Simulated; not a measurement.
The input, for the program:

```yaml
crystal:
  periodic: [false, false, false]
  atoms:
    - {symbol: O, position_ang: [0.003068, 0.005095, -0.043593]}
    - {symbol: H, position_ang: [0.943942, 0.019369, 0.223635]}
    - {symbol: H, position_ang: [-0.480634, 0.814621, 0.216330]}
    - {symbol: H, position_ang: [-0.512008, -0.914872, 0.252011]}
basis:
  gaussian: {orbitals: 6-31G}
total_charge: 1
correlation: {method: sc_nevpt2, electrons: valence, active_space: {window: {electrons: 2, orbitals: 3}}}
scf: {lower_state_search: off}
```

```sh
$ dft run in.yaml --threads 1 --pin off --events-out ev --progress --plain --max-ram 2393MiB
```

Problem. Roughly how long does this take on 1 thread of Arm Neoverse V1, shared host, and how much host memory?

Solution. 0.09 s wall and 0.14 GiB.

```
these checks for a lower state are left out or cut short: stability, starts, cluster_reference, orbital_swaps, neighbouring_geometries, increment
171 factors; integrals over basis functions are off by at most 2.6e-4 eV
mean field evaluation 1: about -2069.8763 eV, gradient 5.5e1 eV
mean field evaluation 2: about -2069.8752 eV, gradient 5.5e1 eV
mean field evaluation 4: about -2075.0605 eV, gradient 1.3e0 eV
mean field evaluation 8: about -2075.0687 eV, gradient 2.7e-3 eV
mean field -2075.06871917 eV, -76.2573688973 hartree, gradient 2.8e-6 eV, S^2 0.000000; 0 other end points of the search recorded, 0 dependent functions left out
reference -2075.06871917 eV, -76.2573688973 hartree; 5, 5 occupied and 10, 10 virtual orbitals, 171 factors
state -2075.72114095 eV, -76.2813449554 hartree
state -2075.72114095 eV, -76.2813449554 hartree; corrected -2078.78841161 eV, -76.3940650733 hartree
Total energy: -2078.78841161 eV, -76.3940650733 hartree
Checks for a lower state left out: stability, starts, cluster_reference, orbital_swaps, neighbouring_geometries, increment
```

Natural occupations: 1.9754 0.0239 0.0007.
